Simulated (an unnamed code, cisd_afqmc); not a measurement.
System: F$_{2}$, charge 0, singlet. F2 (SMILES FF).
B3LYP-D3(BJ)/def2-TZVP minimum from the unnamed code:
```xyz
2

F      0.0000     0.0000    -0.6982
F      0.0000     0.0000     0.6982
```

Atomisation energy term by term, kcal/mol (programs: unnamed code, cisd_afqmc). Open shells are spin-unrestricted; no spin-orbit coupling. Cores are frozen in correlated methods. Rows without X2C or -DK are non-relativistic. AFQMC/CISD: phaseless, guided by CISD from CCSD amplitudes; bars are statistical, one sigma. Outlying blocks are dropped, and bars are widened where a walk drifts. Over all cases where full CI ran beside it in this data, AFQMC minus full CI had a median of +0.1 mEh and passed +0.4 mEh in a tenth of the cases. CBS(X,Y): correlation extrapolated as X^-3, Hartree-Fock from the larger set (Q,5: extrapolated as (X+1)exp(-9√X)). A bracket is a step between two methods taken in the basis named. '+ core + X2C': CCSD(T) terms for core correlation (cc-pwCVTZ) and scalar relativity (cc-pVTZ-DK). The restricted determinant of F2 (FF, singlet) is unstable towards broken spin symmetry in at least one set run.

| term | basis | kcal/mol |
|---|---|---|
| Hartree-Fock | CBS(cc-pVQZ,cc-pV5Z) | -36.03 |
| CCSD correlation | CBS(cc-pVQZ,cc-pV5Z) | 66.96 |
| (T) | CBS(cc-pVQZ,cc-pV5Z) | 7.41 |
| CCSDT(Q) - CCSD(T) | cc-pVQZ | 0.66 |
| CCSDTQ - CCSDT(Q) | cc-pVDZ | -0.10 |
| core correlation | cc-pwCVTZ | 0.04 |
| scalar relativity | X2C, cc-pVTZ-DK | -0.02 |
| minus zero-point energy | B3LYP-D3(BJ)/def2-TZVP, harmonic | -1.50 |
| sum: D0 |  | 37.4 |

The step beyond CCSD(T) by other levels: CCSDTQ in cc-pVDZ 0.86; AFQMC/CISD in cc-pVDZ 0.63 ± 0.33; CCSDT(Q) in cc-pVDZ 0.96; AFQMC/CISD in cc-pVTZ 0.34 ± 0.14; CCSDT(Q) in cc-pVTZ 0.64; AFQMC/CISD in cc-pVQZ 0.39 ± 0.27 kcal/mol.
